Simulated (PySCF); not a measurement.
Input file for PySCF: R-MP2/6-31G* on C2H4 (SMILES C=C) with ghost functions, monomers drawn apart or pushed together.

```python
from pyscf import gto, scf, dft, mp
from pyscf.data.elements import chemcore

mol = gto.M(
    atom='''
    C     0.37478701    0.56816300    5.88589274
    C    -0.01960863   -0.69932473    5.87133938
    H     1.20545226    0.89945715    6.49809000
    H    -0.13290236    1.31955643    5.29230167
    H    -0.85969902   -1.01776520    5.26510737
    H     0.47316651   -1.45599996    6.47064507
    ghost-B   -0.92882853    0.28962972    0.29840841
    ghost-N    0.63215898   -0.16702462    0.57007700
    ghost-H   -1.04449881    1.36596360    0.83879062
    ghost-H   -1.60656678   -0.57363610    0.80756020
    ghost-H   -1.04869126    0.34361681   -0.90279062
    ghost-H    1.28372321    0.50425037    0.17446295
    ghost-H    0.82645800   -1.07243659    0.15280837
    ghost-H    0.81249708   -0.23273552    1.57231514
    ''',
    basis='6-31g*',
    cart=True,
    charge=0, spin=0, verbose=3, max_memory=1800)
mf = scf.RHF(mol)
mf.conv_tol = 1e-8
mf.max_cycle = 100
mf.kernel()
if not mf.converged:
    mf = mf.newton().run(mf.mo_coeff, mf.mo_occ)
pt = mp.MP2(mf, frozen=chemcore(mol)).run()
```

The log:

```
converged SCF energy = -78.0314377644954
E(RMP2) = -78.2849769721861  E_corr = -0.253539207690686
E(SCS-RMP2) = -78.286104889777  E_corr = -0.254667125281616
```

The run converged.

Cost: around 1.4 core-seconds (rough).
